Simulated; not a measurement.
in.yaml

```yaml
crystal:
  periodic: [false, false, false]
  atoms:
    - {symbol: As, position_ang: [0.000000, 0.000000, 0.000000]}
    - {symbol: H, position_ang: [0.270354, 0.980803, 1.322816]}
    - {symbol: H, position_ang: [-0.957546, -1.069929, 0.850450]}
    - {symbol: H, position_ang: [0.157024, 1.248386, -1.096259]}
    - {symbol: H, position_ang: [0.530168, -1.159260, -1.077008]}
basis:
  gaussian: {orbitals: aug-cc-pVDZ}
magnetization: {spin_polarized: false, initial_magnetization: 3}
correlation: {method: fic_mrcisd_q, electrons: outside_noble_gas, active_space: {window: {electrons: 9, orbitals: 8}, shells: [{species: As, l: s, shell: 4}, {species: As, l: p, shell: 4}, {species: H, l: s, shell: 1}]}}
```

```sh
$ dft run in.yaml --threads 1 --pin off --events-out ev --progress --plain --max-ram 2393MiB
```

Question: Roughly how long does this take on 1 thread of Arm Neoverse V1, shared host, and how much host memory?

Answer: 12 s wall and 0.29 GiB.

```
1263 factors; integrals over basis functions are off by at most 2.3e-7 eV
mean field evaluation 1: about -60849.1245 eV, gradient 8.2e0 eV
mean field evaluation 2: about -60849.1252 eV, gradient 8.2e0 eV
mean field evaluation 4: about -60849.8232 eV, gradient 9.6e-1 eV
mean field evaluation 8: about -60849.8352 eV, gradient 8.9e-4 eV
mean field evaluation 16: about -60849.8374 eV, gradient 1.5e-1 eV
mean field evaluation 32: about -60849.8380 eV, gradient 8.6e-5 eV
mean field evaluation 64: about -60849.5548 eV, gradient 2.3e0 eV
mean field -60849.83799957 eV, -2236.1903009828 hartree, gradient 2.2e-6 eV, S^2 3.750000; 7 other end points of the search recorded, 0 dependent functions left out
reference -60849.83799957 eV, -2236.1903009828 hartree; 20, 17 occupied and 52, 55 virtual orbitals, 1263 factors
state -60851.67233802 eV, -2236.2577116772 hartree
contracted CI cycle   1: correlation 0.00000000 eV, 0.0000000000 hartree, residual 1.37e1 eV
contracted CI cycle   2: correlation -3.19151433 eV, -0.1172859882 hartree, residual 2.61e0 eV
contracted CI cycle   3: correlation -3.31400907 eV, -0.1217875872 hartree, residual 5.28e-1 eV
contracted CI cycle   4: correlation -3.31935076 eV, -0.1219838906 hartree, residual 1.33e-1 eV
contracted CI cycle   5: correlation -3.31973213 eV, -0.1219979056 hartree, residual 3.86e-2 eV
contracted CI cycle   6: correlation -3.31976619 eV, -0.1219991571 hartree, residual 1.26e-2 eV
contracted CI cycle   7: correlation -3.31976960 eV, -0.1219992827 hartree, residual 3.81e-3 eV
contracted CI cycle   8: correlation -3.31976988 eV, -0.1219992928 hartree, residual 9.42e-4 eV
contracted CI cycle   9: correlation -3.31976989 eV, -0.1219992934 hartree, residual 2.21e-4 eV
state -60851.67233802 eV, -2236.2577116772 hartree; corrected -60855.23636614 eV, -2236.3886872951 hartree
Total energy: -60855.23636614 eV, -2236.3886872951 hartree
Checks for a lower state left out: starts, orbital_swaps
```

Natural occupations: 1.9937 1.9461 1.9461 1.0328 0.9954 0.9747 0.0555 0.0555.
